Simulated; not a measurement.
Molecule: CH₂N, charge 0, multiplicity 2. It need not be the lowest isomer of its formula. 
Structure (B3LYP-D3(BJ)/def2-TZVP minimum search):
```
C
N 1 1.2376
H 1 1.0983 2 121.59
H 1 1.0983 3 116.83 2 -180.00
```
Charge 0, spin multiplicity 2.

Computed values are from the program. Valence correlation only, unless marked. Open shells are spin-unrestricted. Spin-orbit coupling is left out. Non-relativistic. CBS marks a two-point X^-3 extrapolation of the correlation energy; Hartree-Fock from the larger set.

```yaml
atomisation energy De: 1428.2 kJ/mol at CCSD(T)/CBS(def2-TZVPPD,def2-QZVPPD)
vertical electron affinity (to the singlet; negative means unbound): 0.33 eV at CCSD(T)/CBS(def2-TZVPPD,def2-QZVPPD)
total_energy: -93.8637 Eh at CCSD(T)/CBS(def2-TZVPPD,def2-QZVPPD)
dipole_moment: 2.45 D at CCSD(T)/aug-cc-pVDZ
T1 diagnostic: 0.043 at CCSD/def2-QZVPPD
measured enthalpy of formation, 298 K: "238.6 kJ/mol (Active Thermochemical Tables 1.112 (ions: stationary electron), as tabulated in the package chemicals)"
```

The UHF reference is spin-contaminated (<S^2> 0.18 over the pure value in the largest basis).
